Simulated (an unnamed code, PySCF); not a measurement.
Molecule: C$_{5}$H$_{11}$N, net charge 0, singlet state. SMILES: NC1CCCC1
Geometry from a B3LYP-D3(BJ)/def2-TZVP (unnamed code) optimisation:
```xyz
17

C     -1.6562     0.2564     0.2383
C     -1.2088    -1.1684    -0.1983
C      0.2973    -1.0564    -0.4958
C      0.7641     0.1354     0.3413
C     -0.3883     1.1266     0.1732
N      2.0390     0.6776    -0.1213
H     -2.0545     0.2328     1.2540
H     -2.4473     0.6522    -0.3987
H     -1.3896    -1.8842     0.6053
H     -1.7632    -1.5258    -1.0661
H      0.4714    -0.8141    -1.5475
H      0.8442    -1.9749    -0.2733
H      0.7962    -0.1784     1.3981
H     -0.3798     1.9223     0.9209
H     -0.2852     1.5948    -0.8093
H      2.3091     1.4809     0.4351
H      2.7774    -0.0101    -0.0217
```


Wanted: enthalpy of formation at 298 K (from the atomisation energy, B3LYP-D3(BJ)/def2-TZVP harmonic zero-point and thermal terms from PySCF, and the atoms' enthalpies of formation in the G2/97 table; no spin-orbit terms, and no core term in the frozen-core levels), in kcal/mol. Correlated levels leave the core frozen unless marked. Open shells are spin-unrestricted. No spin-orbit coupling. No relativistic terms. The coupled-cluster limit lacks core correlation, which all-electron functionals hold. CBS(X,Y): correlation extrapolated as X^-3; Hartree-Fock from the larger set. The bracket is a focal-point correction in the basis named.

Measured: -13.1 kcal/mol (CRC Handbook, as tabulated in the package chemicals); it holds spin-orbit and relativistic effects, and any other conformers, which these rows lack, and core correlation, which the frozen-core levels lack. This is an older compilation, not checked against later work.

```
level                                                     program  enthalpy of formation at 298 K (kcal/mol)  error against measurement
-------------------------------------------------  --------------  -----------------------------------------  -------------------------
HF/6-31G*                                                 unnamed                                      419.0                      432.1
HF/aug-cc-pVTZ                                            unnamed                                      415.1                      428.2
PBE/def2-TZVPD                                            unnamed                                      -38.4                      -25.3
revPBE-D3(BJ)/def2-TZVPD                          unnamed + dftd3                                       -4.9                        8.2
r2SCAN-D3(BJ)/def2-TZVPD                          unnamed + dftd3                                      -10.6                        2.5
PBE0-D4/def2-TZVP                                 unnamed + dftd4                                      -24.3                      -11.2
BHLYP-D4/def2-TZVPD                               unnamed + dftd4                                       29.1                       42.2
r2SCAN0-D4/def2-TZVPD                             unnamed + dftd4                                        5.1                       18.2
HSE06-D3(BJ)/def2-TZVPD                           unnamed + dftd3                                      -25.2                      -12.1
MP2/STO-3G                                                unnamed                                      -15.4                       -2.3
MP2/6-31G                                                 unnamed                                      213.2                      226.3
SCS-MP2/6-31G                                             unnamed                                      211.0                      224.1
CCSD(T)/6-31G*                                            unnamed                                      131.0                      144.1
RI-MP2/CBS(cc-pVTZ,cc-pVQZ)+[CCSD(T)-MP2]/cc-pVDZ         unnamed                                      -12.3                        0.8
CCSD(T)/CBS(cc-pVTZ,cc-pVQZ)                              unnamed                                       -9.2                        3.9
```

Nearest to the measured value here: RI-MP2/CBS(cc-pVTZ,cc-pVQZ)+[CCSD(T)-MP2]/cc-pVDZ; farthest: HF/6-31G*.
